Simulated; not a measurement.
# Nudged elastic band run: C2H4OS

Input:

```yaml
crystal:
  periodic: [false, false, false]
  atoms:
    - { symbol: S, position_ang: [-1.589256, 0.643176, -0.663698] }
    - { symbol: C, position_ang: [0.004539, 0.39688, 0.150551] }
    - { symbol: C, position_ang: [0.508142, -0.981015, 0.290582] }
    - { symbol: O, position_ang: [1.116994, -0.051008, -0.609002] }
    - { symbol: H, position_ang: [-1.32522, 1.909231, -1.094095] }
    - { symbol: H, position_ang: [0.240409, 1.148568, 0.927946] }
    - { symbol: H, position_ang: [1.101609, -1.25951, 1.182255] }
    - { symbol: H, position_ang: [-0.057217, -1.806311, -0.18453] }
basis:
  gaussian: { orbitals: def2-SVP }
hamiltonian:
  xc: pbe
  dispersion: d4
neb:
  order_check: false
  images: 5
  f_tol: 0.05
  max_iterations: 60
  final_atoms:
    - { symbol: S, position_ang: [-1.82834857, 0.40747988, -0.77590665] }
    - { symbol: C, position_ang: [-0.30699559, 0.65038534, -0.11615211] }
    - { symbol: C, position_ang: [0.43956099, -0.59140145, 0.19169625] }
    - { symbol: O, position_ang: [1.81847483, -0.37995229, 0.37635862] }
    - { symbol: H, position_ang: [-2.26284674, 1.7125823, -0.84187185] }
    - { symbol: H, position_ang: [1.89710332, 0.5846876, 0.52922575] }
    - { symbol: H, position_ang: [-0.06812531, -0.92959252, 1.14675335] }
    - { symbol: H, position_ang: [0.31117706, -1.45417787, -0.51009437] }
  initial_path:
    images:
      - { positions_ang: [[-1.589256, 0.643176, -0.663698], [0.004539, 0.39688, 0.150551], [0.508142, -0.981015, 0.290582], [1.116994, -0.051008, -0.609002], [-1.32522, 1.909231, -1.094095], [0.240409, 1.148568, 0.927946], [1.101609, -1.25951, 1.182255], [-0.057217, -1.806311, -0.18453]] }
      - { positions_ang: [[-1.61206482, 0.61924543, -0.68253588], [-0.06827641, 0.37515993, 0.21306697], [0.48813078, -0.97767398, 0.30190212], [1.08279407, 0.0204585, -0.49528369], [-1.34134521, 1.88328725, -1.07596364], [0.41188108, 1.14416511, 0.78771692], [1.0471546, -1.28416096, 1.19486577], [-0.00827408, -1.7804703, -0.24375957]] }
      - { positions_ang: [[-1.63487364, 0.59531487, -0.70137377], [-0.14109181, 0.35343987, 0.27558295], [0.46811956, -0.97433296, 0.31322224], [1.04859413, 0.09192501, -0.38156537], [-1.35747043, 1.8573435, -1.05783229], [0.58335315, 1.13976222, 0.64748785], [0.99270021, -1.30881191, 1.20747654], [0.04066884, -1.75462959, -0.30298914]] }
      - { positions_ang: [[-1.65768246, 0.5713843, -0.72021165], [-0.21390722, 0.3317198, 0.33809892], [0.44810833, -0.97099194, 0.32454236], [1.0143942, 0.16339151, -0.26784706], [-1.37359564, 1.83139975, -1.03970093], [0.75482523, 1.13535933, 0.50725877], [0.93824581, -1.33346287, 1.2200873], [0.08961176, -1.72878889, -0.36221872]] }
      - { positions_ang: [[-1.71457116, 0.5167495, -0.73877665], [-0.24493668, 0.43794165, 0.18668191], [0.44525922, -0.84446177, 0.28026033], [1.28242107, -0.01772309, -0.05311183], [-1.67001267, 1.79179393, -0.9737579], [1.13558459, 0.95180209, 0.5145811], [0.60278877, -1.19883942, 1.19564265], [0.16346686, -1.63725188, -0.4115106]] }
      - { positions_ang: [[-1.77145987, 0.46211469, -0.75734165], [-0.27596613, 0.5441635, 0.0352649], [0.44241011, -0.71793161, 0.23597829], [1.55044795, -0.19883769, 0.1616234], [-1.96642971, 1.75218811, -0.90781488], [1.51634396, 0.76824485, 0.52190343], [0.26733173, -1.06421597, 1.171198], [0.23732196, -1.54571487, -0.46080248]] }
      - { positions_ang: [[-1.82834857, 0.40747988, -0.77590665], [-0.30699559, 0.65038534, -0.11615211], [0.43956099, -0.59140145, 0.19169625], [1.81847483, -0.37995229, 0.37635862], [-2.26284674, 1.7125823, -0.84187185], [1.89710332, 0.5846876, 0.52922575], [-0.06812531, -0.92959252, 1.14675335], [0.31117706, -1.45417787, -0.51009437]] }
```

Run as:

```bash
$ dft run input.yaml --threads 1 --pin off --max-ram 2048MiB --backend cpu --events-out ev --progress --plain --runs-dir out
```

Output, in part (warnings, iteration lines, the closing report on the highest movable image, with atoms numbered from 0):

```
NEB end point (image 0): max|allowed force component| = 1.418e-2 eV/Å (the criterion of neb.relax_end_points is 1.000e-2)
NEB end point (image 6): max|allowed force component| = 8.120e-3 eV/Å (the criterion of neb.relax_end_points is 1.000e-2)
NEB iter   1: max|band force component| = 1.262e1 eV/Å  barrier→ = 5.0633 eV  barrier← = 3.3504 eV  Δτ_max = 0.1967 Å  (195 SCF iters)
NEB iter   2: max|band force component| = 5.462e0 eV/Å  barrier→ = 3.0964 eV  barrier← = 1.3835 eV  Δτ_max = 0.1938 Å  (170 SCF iters)
NEB iter   3: max|band force component| = 3.160e0 eV/Å  barrier→ = 2.3470 eV  barrier← = 0.6342 eV  Δτ_max = 0.1960 Å  (170 SCF iters)
NEB iter   4: max|band force component| = 2.250e0 eV/Å  barrier→ = 2.4701 eV  barrier← = 0.7573 eV  Δτ_max = 0.1289 Å  (162 SCF iters)
NEB iter   5: max|band force component| = 1.396e0 eV/Å  barrier→ = 2.4518 eV  barrier← = 0.7390 eV  Δτ_max = 0.1272 Å  (157 SCF iters)
NEB iter   6: max|band force component| = 9.544e-1 eV/Å  barrier→ = 2.3891 eV  barrier← = 0.6763 eV  Δτ_max = 0.0487 Å  (159 SCF iters)
NEB iter   7: max|band force component| = 8.702e-1 eV/Å  barrier→ = 2.3657 eV  barrier← = 0.6528 eV  CI = image 3  Δτ_max = 0.1912 Å  (155 SCF iters)
NEB iter   8: max|band force component| = 1.094e0 eV/Å  barrier→ = 2.3890 eV  barrier← = 0.6761 eV  CI = image 3  Δτ_max = 0.0997 Å  (167 SCF iters)
NEB iter   9: max|band force component| = 3.896e-1 eV/Å  barrier→ = 2.3517 eV  barrier← = 0.6388 eV  CI = image 3  Δτ_max = 0.0471 Å  (160 SCF iters)
NEB iter  10: max|band force component| = 6.692e-1 eV/Å  barrier→ = 2.3493 eV  barrier← = 0.6365 eV  CI = image 3  Δτ_max = 0.0234 Å  (155 SCF iters)
NEB iter  11: max|band force component| = 1.272e-1 eV/Å  barrier→ = 2.3436 eV  barrier← = 0.6307 eV  CI = image 3  Δτ_max = 0.0118 Å  (157 SCF iters)
NEB iter  12: max|band force component| = 2.363e-2 eV/Å  barrier→ = 2.3428 eV  barrier← = 0.6300 eV  CI = image 3  Δτ_max = 0.0000 Å  (309 SCF iters)
Total energy: -15001.86357563 eV, -551.3083177762 hartree
Atom 0 at    -1.559041     0.541335    -0.880805 Å, force    -0.011871     0.000519    -0.018060 eV/Å
Atom 1 at    -0.340446     0.425391     0.321759 Å, force     0.008587    -0.006680     0.027541 eV/Å
Atom 2 at     0.454716    -0.852710     0.325885 Å, force    -0.017576    -0.010989    -0.011726 eV/Å
Atom 3 at     1.467598    -0.003758    -0.211852 Å, force    -0.010463     0.021978     0.013441 eV/Å
Atom 4 at    -1.769842     1.890506    -0.796387 Å, force     0.005027    -0.002532     0.002611 eV/Å
Atom 5 at     0.915059     0.940564     0.308651 Å, force     0.019531    -0.007187    -0.017053 eV/Å
Atom 6 at     0.667420    -1.291980     1.327221 Å, force     0.004222     0.006058     0.005668 eV/Å
Atom 7 at     0.164535    -1.649338    -0.394462 Å, force     0.002543    -0.001167    -0.002422 eV/Å
Dipole moment:    -0.358608     0.037059    -0.036337 e Å
```

The forces met the threshold. A vibrational analysis at the climbing image gives one clearly imaginary mode, 1284i cm⁻¹: a first-order saddle point. The orbitals stay closed-shell, which can raise the energy where a bond breaks towards radicals; this wasn't checked here.

Final band (atoms are numbered from 1 in the order of the input):

```json
{"image": "0", "path coordinate (Å)": "0.00", "energy (kJ/mol)": "0.0", "C2–O4 (Å)": "1.42", "C2–H6 (Å)": "1.11", "O4–H6 (Å)": "2.14"}
{"image": "1", "path coordinate (Å)": "0.57", "energy (kJ/mol)": "11.0", "C2–O4 (Å)": "1.43", "C2–H6 (Å)": "1.10", "O4–H6 (Å)": "2.08"}
{"image": "2", "path coordinate (Å)": "1.14", "energy (kJ/mol)": "122.8", "C2–O4 (Å)": "1.68", "C2–H6 (Å)": "1.10", "O4–H6 (Å)": "1.74"}
{"image": "3", "path coordinate (Å)": "1.71", "energy (kJ/mol)": "226.1", "C2–O4 (Å)": "1.93", "C2–H6 (Å)": "1.36", "O4–H6 (Å)": "1.21"}
{"image": "4", "path coordinate (Å)": "2.36", "energy (kJ/mol)": "187.5", "C2–O4 (Å)": "2.17", "C2–H6 (Å)": "1.95", "O4–H6 (Å)": "0.99"}
{"image": "5", "path coordinate (Å)": "3.01", "energy (kJ/mol)": "175.2", "C2–O4 (Å)": "2.31", "C2–H6 (Å)": "2.14", "O4–H6 (Å)": "0.98"}
{"image": "6", "path coordinate (Å)": "3.66", "energy (kJ/mol)": "165.3", "C2–O4 (Å)": "2.41", "C2–H6 (Å)": "2.30", "O4–H6 (Å)": "0.98"}
```

Run time: 2.4 min on 1 thread of Intel(R) Xeon(R) Platinum 8488C (Sapphire Rapids), with other jobs on the host, peak memory 0.15 GiB.
